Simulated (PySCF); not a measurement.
Point groups of optimised structures. Method used: PBE0/pcSseg-1 in PySCF (dipole) on a GFN2-xTB geometry, gas phase. The symmetry is that of the one conformer found, every atom within 0.08 Å of its image; none is proved a minimum here.

(1) `[CH2:1]=[CH:2][C:3](=[O:4])[O:5][CH2:6][CH3:7]` with C1–C2–C3–O4 0°, C2–C3–O5–C6 180°, C3–O5–C6–C7 180°: symmetry, top, dipole?

(2) Point group, rotor type and polarity of `[CH2:1]=[CH:2]/[CH:3]=[CH:4]/[CH:5]=[CH:6]/[CH:7]=[CH2:8]` with C1–C2–C3–C4 180°, C3–C4–C5–C6 180°, C5–C6–C7–C8 180° (octatetraene)?

(3) Point group, rotor type and polarity of `[CH3:1][O:2][Si@@H:3]([OH:4])[n:5]1[cH:6][cH:7][c:8]([CH3:9])[cH:10]1` with C1–O2–Si3–O4 54°, O2–Si3–O4–H 163°, O2–Si3–N5–C6 20°?

Results:

(1) Cs; near-prolate asymmetric top; symmetry number 1; 2 operations, which sort the 15 atoms into 13 sets; dipole 1.72 D, in the ab plane, which is the mirror; heavy atoms equivalent by symmetry: none.

(2) C2h; near-prolate asymmetric top; symmetry number 2; 4 operations, which sort the 18 atoms into 9 sets; dipole forbidden by symmetry (computed 0.00 D); A, B, C = 19759, 579.4, 562.9 MHz.

(3) C1; near-prolate asymmetric top; symmetry number 1; this conformer is chiral (no improper operation); dipole 1.96 D; A, B, C = 2949, 621.9, 531.7 MHz.

Cost: 3 timed runs behind this (PBE0/pcSseg-1 NMR shielding; inputs of 15 to 21 atoms) needed 14 to 89 s of wall time each, on one thread of Arm Neoverse N1 (where recorded). Some hosts were shared with other jobs, which can slow a run.
